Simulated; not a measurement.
We consider hcp Ni (model structure), described by PBEsol (plane waves, PAW).

Run with plane-wave cutoff 500 eV, 36×36×18 k mesh (along the axes of the cell as run), Fermi–Dirac smearing 0.1 eV, spin-polarised with parallel moments, scalar-relativistic PAW data made under PBE.

Cell (relaxed at this level):

```cif
data_Ni2
_chemical_formula_sum 'Ni2'
_space_group_name_H-M_alt 'P63/mmc'
_space_group_IT_number 194
_space_group_name_Hall '-P 6c 2c'
_cell_length_a 2.44990
_cell_length_b 2.44990
_cell_length_c 4.01377
_cell_angle_alpha 90.000
_cell_angle_beta 90.000
_cell_angle_gamma 120.000
loop_
_atom_site_label
_atom_site_type_symbol
_atom_site_symmetry_multiplicity
_atom_site_Wyckoff_symbol
_atom_site_fract_x
_atom_site_fract_y
_atom_site_fract_z
_atom_site_occupancy
Ni1 Ni 2 c 0.33333 0.66667 0.25000 1
```

Problem. Predict the magnetic moment per atom (the cell's total over its atoms).

Solution. 
- magnetic moment per atom (the cell's total over its atoms) = 0.62 μB

The run finds no gap.

Note: the magnetic order was assumed, not searched for or taken from measurement; the cell keeps the symmetry of its start, so it can be a saddle point.

Moments are spin moments.

Static lattice: no zero-point or thermal effects.

Computing time: around 11 core-minutes (rough).

A model structure was made by putting elements into a prototype or built by hand; it is no filed structure, need not be a known phase, and can be a saddle point held by its symmetry.
